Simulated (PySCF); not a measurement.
# XPS shifts beside NMR shieldings

Compound: 3-methylfuran, C5H6O.
Structure used (GFN2-xTB), in Å, numbered top down from 1:
```
atom  x, y, z in Å
C1    -1.7484   -0.0992   -0.0316
C2    -0.2706    0.0718    0.0058
C3     0.7107   -0.9492   -0.1349
C4     1.9168   -0.3318   -0.0362
O5     1.7606    0.9877    0.1556
C6     0.4354    1.2238    0.1804
H7    -2.2422    0.8617    0.0880
H8    -2.0572   -0.5380   -0.9795
H9    -2.0736   -0.7640    0.7678
H10    0.5299   -1.9937   -0.2867
H11    2.9198   -0.7073   -0.0830
H12    0.1200    2.2375    0.3281
```

Binding energies: PySCF 2.14.0, delta-SCF UKS SCAN, pcX-2 on the ionised atom, pcseg-1 elsewhere, spin-free X2C. Shieldings: GIAO PBE0/pcSseg-1, non-relativistic, same geometry.

```json
{"atom": "C1", "isotropic shielding (ppm)": "174.7"}
{"atom": "C2", "isotropic shielding (ppm)": "59.2"}
{"atom": "C3", "isotropic shielding (ppm)": "68.2"}
{"atom": "C4", "isotropic shielding (ppm)": "38.8"}
{"atom": "C6", "isotropic shielding (ppm)": "43.0"}
```

**Question.** What are the C 1s binding energies of these atoms?

**Answer.** 
```tsv
atom	environment	C 1s (eV)	isotropic shielding (ppm)
C3	aromatic CH carbon	290.20	68.2
C2	substituted aromatic carbon	290.42	59.2
C1	benzylic-type carbon	290.91	174.7
C6	aromatic CH next to a ring oxygen	291.22	43.0
C4	aromatic CH next to a ring oxygen	291.44	38.8
```

**Question.** Among the listed atoms, is the one with the highest binding energy also the least shielded?

**Answer.** Yes: C4 has both (291.44 eV, 38.8 ppm).

By binding energy: C3 < C2 < C1 < C6 < C4. By shielding: C4 < C6 < C2 < C3 < C1.

Isolated species at its GFN2-xTB geometry, gas phase.

Of two timed runs behind this (inputs of 12 atoms), the shorter took 12 s of wall time and the longer 45 s, on one thread (processor not recorded). Among them: PBE0/pcSseg-1 NMR shielding, 12 s.
